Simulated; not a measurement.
Input file for the program: R-r2SCAN/def2-TZVPPD on H2S (SMILES S) with ghost functions. Files ending in .json are basis or fitting sets from the Basis Set Exchange.

Input:
```yaml
crystal:
  periodic: [false, false, false]
  atoms:
    - {symbol: S, position_ang: [0.43474475, -0.08633746, 4.10483596]}
    - {symbol: H, position_ang: [0.37199859, 1.02183277, 3.35021763]}
    - {symbol: H, position_ang: [0.45378084, -0.88452707, 3.02617026]}
basis:
  gaussian:
    orbitals: def2-TZVPPD.json
    ghost_atoms:
      - {symbol: C, position_ang: [-0.00797226, -0.05672570, 0.16889335]}
      - {symbol: H, position_ang: [-0.85349760, 0.21771153, 0.79809041]}
      - {symbol: H, position_ang: [-0.21597898, 0.22549257, -0.86207773]}
      - {symbol: H, position_ang: [0.88816304, 0.45909676, 0.51155769]}
      - {symbol: H, position_ang: [0.15033183, -1.13339962, 0.22228686]}
hamiltonian:
  xc: {name: r2SCAN}
scf: {lower_state_search: off}
```

It printed:

```
WARN dft: RAYON_NUM_THREADS=1 ignored (pool sized by the plan → 1); use --threads N
Functional definition: r2SCAN
these checks for a lower state are left out or cut short: stability, starts, cluster_reference, orbital_swaps, neighbouring_geometries, increment
integrals: 0.07 GiB planned
800 factors; their error is unknown
mean field: 0.65 GiB planned
mean field evaluation 1: about -10866.9752 eV, gradient 1.5e1 eV
mean field evaluation 2: about -10867.1139 eV, gradient 1.5e1 eV
mean field evaluation 4: about -10867.5639 eV, gradient 6.7e-1 eV
mean field evaluation 8: about -10867.5509 eV, gradient 1.6e-3 eV
mean field -10867.55087970 eV, -399.3751285383 hartree, gradient 2.5e-6 eV, S^2 0.000000; 0 other end points of the search recorded, 0 dependent functions left out
reference -10867.55089755 eV, -399.3751291942 hartree; 9, 9 occupied and 181, 181 virtual orbitals, 800 factors
Total energy: -10867.55089755 eV, -399.3751291942 hartree
Checks for a lower state left out: stability, starts, cluster_reference, orbital_swaps, neighbouring_geometries, increment
```

The run converged.

Cost: very roughly 2.8 core-seconds.
